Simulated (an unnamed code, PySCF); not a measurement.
System: CN, charge 0, multiplicity 2. 
Structure (B3LYP-D3(BJ)/def2-TZVP (unnamed code) minimum search):
SMILES: [C][N]
```xyz
2

C      0.0000     0.0000    -0.6258
N      0.0000     0.0000     0.5364
```
Charge 0, spin multiplicity 2.

Quantity: vertical ionisation energy (to the triplet state of charge +1; each state is the SCF solution reached for its spin; the UHF <S^2> is 2.13 for the triplet (pure: 2.00) and 1.12 for the doublet (pure: 0.75); for the triplet T1 is 0.063; for the doublet T1 is 0.086), in eV. Correlated levels leave the core frozen unless marked. UHF or UKS for open shells. Spin-orbit coupling is left out. Non-relativistic. CBS(X,Y): correlation extrapolated as X^-3; Hartree-Fock from the larger set.

| level | program | vertical ionisation energy (eV) | minus last row |
|---|---|---|---|
| SVWN5/def2-TZVPD | unnamed code | 14.64 | 0.34 |
| PBE/def2-TZVPD | unnamed code | 14.32 | 0.02 |
| BHLYP/def2-TZVPD | unnamed code | 13.85 | -0.45 |
| wB97M-V/def2-TZVPD | unnamed code | 14.05 | -0.25 |
| CCSD/aug-cc-pVDZ | unnamed code | 13.95 | -0.35 |
| CCSD/def2-SVPD | unnamed code | 13.99 | -0.31 |
| CCSD/aug-cc-pVTZ | unnamed code | 14.07 | -0.23 |
| CCSD/def2-TZVPPD | unnamed code | 14.04 | -0.26 |
| CCSD/def2-QZVPPD | unnamed code | 14.09 | -0.21 |
| CCSD/CBS(aug-cc-pVTZ,aug-cc-pVQZ) | unnamed code | 14.14 | -0.16 |
| CCSD(T)/aug-cc-pVDZ | unnamed code | 14.06 | -0.24 |
| CCSD(T)/def2-TZVPPD | unnamed code | 14.19 | -0.11 |
| CCSD(T)/aug-cc-pVQZ | unnamed code | 14.26 | -0.04 |
| CCSD(T)/def2-QZVPPD | unnamed code | 14.25 | -0.05 |
| CCSD(T)/CBS(aug-cc-pVTZ,aug-cc-pVQZ) | unnamed code | 14.30 | 0.00 |

For comparison, minus the highest occupied orbital energy (PySCF): 9.29 eV at BLYP/def2-TZVPD, 9.47 eV at TPSS/def2-TZVPD, 9.52 eV at BP86/def2-TZVPD.
